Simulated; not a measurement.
We consider rock-salt RbBr, described by BLYP (plane waves, PAW).

Excerpt of the program's output:

```
Crystal: 2 atoms, lattice volume = 95.098 Å³
Basis set: ecut = 520 eV, 2637 PW (Γ), exchange–correlation on 80×80×80 points (8 copies of the dense FFT grid, shifted against one another)
Bands: 12, of which v1, the nominal top of the filled ones, is band 8 counted from 1 (7 counted from 0)
Symmetry: 48 space group operations
Space group: Fm-3m (ITA 225), of the structure as read, at distance tolerance 4.6e-5 Å
k-points: 29 of 512
Functional: x = b88, c = lyp
SCF iter   1: F=—  HF=-6078.156991 eV  |F-HF|=—  |Δ(HF+E_count)|=         —  Δρ=2.77e-3  dr2=4.12e-3
SCF iter   2: F=—  HF=-6078.156267 eV  |F-HF|=—  |Δ(HF+E_count)|=   7.23e-4  Δρ=1.02e-3  dr2=5.66e-4
  ...
SCF iter   6: F=—  HF=-6078.156187 eV  |F-HF|=—  |Δ(HF+E_count)|=   2.13e-8  Δρ=7.94e-7  dr2=3.65e-10
SCF iter   7: F=-6078.156187 eV  HF=-6078.156187 eV  |F-HF|=9.09e-13  |Δ(HF+E_count)|=  5.46e-11  Δρ=2.08e-7  dr2=1.30e-11
SCF 1 converged in 7 iterations: F = -6078.156187 eV  dr2 = 1.30e-11
SCF converged after 7 iterations
Free energy (F): -6078.156187 eV
Internal energy: -6078.156187 eV  (E = F + TS)
E sigma→0 (E₀):  -6078.156187 eV
Fermi energy:    2.465615 eV
--- Stress (GPa, compression-positive) ---
       -0.368498      -0.000000       0.000000
       -0.000000      -0.368498      -0.000000
       -0.000000       0.000000      -0.368498
  P = ⅓ Tr σ = -0.3685 GPa (-3.685 kbar)
```

Problem. Write an input file that could have produced this run (the log leaves some choices open).

Solution. Several could match; the one computed here: 
Input:
```yaml
crystal:
  lattice:
    - [0.0, 3.6228243568, 3.6228243568]
    - [3.6228243568, 0.0, 3.6228243568]
    - [3.6228243568, 3.6228243568, 0.0]
  atoms:
    - { symbol: Rb, position: [0.0, 0.0, 0.0] }
    - { symbol: Br, position: [0.5, 0.5, 0.5] }
basis:
  ecutwfc: 520
  ecutrho_ratio: 4
  xc_grid: 2
kpoints:
  mp_grid: { grid: [8, 8, 8] }
hamiltonian:
  xc: blyp
  dispersion: none
  pseudopotentials: { kind: paw }
scf:
  occupations: { method: fermi_dirac, width: 0.01 }
  convergence: { dr2_threshold: 0.0000000002 }
output:
  forces: true
  stress: true
  eigenvalues: true
```

The cell is one volume of an energy–volume scan, off the minimum.

The PAW data were made under PBE.

Note: the cell is over a tenth larger than the published one: the level's own overestimate first of all, though another phase or state, or a fault of the published cell, is possible.
